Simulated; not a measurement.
Input file:

```yaml
crystal:
  periodic: [false, false, false]
  atoms:
    - {symbol: Si, position_ang: [0.300000, 0.050000, 1.957000]}
    - {symbol: Al, position_ang: [0.000000, 0.000000, 1.907000]}
basis:
  gaussian: {orbitals: cc-pVDZ}
magnetization: {spin_polarized: false, initial_magnetization: 1}
correlation: {method: sc_nevpt2, electrons: valence, active_space: {window: {electrons: 5, orbitals: 7}, states: [{multiplicity: 2, weights: [0.5, 0.5]}]}}
accuracy: high
```

```sh
$ dft run in.yaml --threads 1 --pin off --events-out ev --progress --plain --max-ram 2393MiB
```

One thing in this input was set wrong on purpose, beside settings that are merely unusual. What is the gravest fault, and what does the program do?

Atoms on top of each other. How the run ends: converged.
```
610 factors; integrals over basis functions are off by at most 2.7e-9 eV
mean field evaluation 1: about -12587.8100 eV, gradient 7.4e1 eV
mean field evaluation 2: about -12588.8313 eV, gradient 7.5e1 eV
mean field evaluation 4: about -12595.0180 eV, gradient 8.9e-1 eV
mean field evaluation 8: about -12595.0266 eV, gradient 2.7e-1 eV
mean field evaluation 16: about -12595.0285 eV, gradient 9.3e-7 eV
mean field -12595.02846546 eV, -462.8587588887 hartree, gradient 5.4e-8 eV, S^2 0.750000; 0 other end points of the search recorded, 0 dependent functions left out
reference -12595.02846546 eV, -462.8587588887 hartree; 14, 13 occupied and 22, 23 virtual orbitals, 610 factors
state -12595.85637825 eV, -462.8891841225 hartree
state -12594.29648043 eV, -462.8318589349 hartree
state -12595.85637825 eV, -462.8891841225 hartree; corrected -12596.98244416 eV, -462.9305662815 hartree
state -12594.29648043 eV, -462.8318589349 hartree; corrected -12595.31267400 eV, -462.8692033599 hartree
Total energy: -12596.14755908 eV, -462.8998848207 hartree
```
The total printed last is the weighted mean of the 2 states, 0.835 eV above the lowest of them, and is no single state's energy.

Run time: a run of the calculation behind this (2 atoms in its input) took 5.5 s on one thread of Arm Neoverse V1. The host was shared, and the program was a development build.
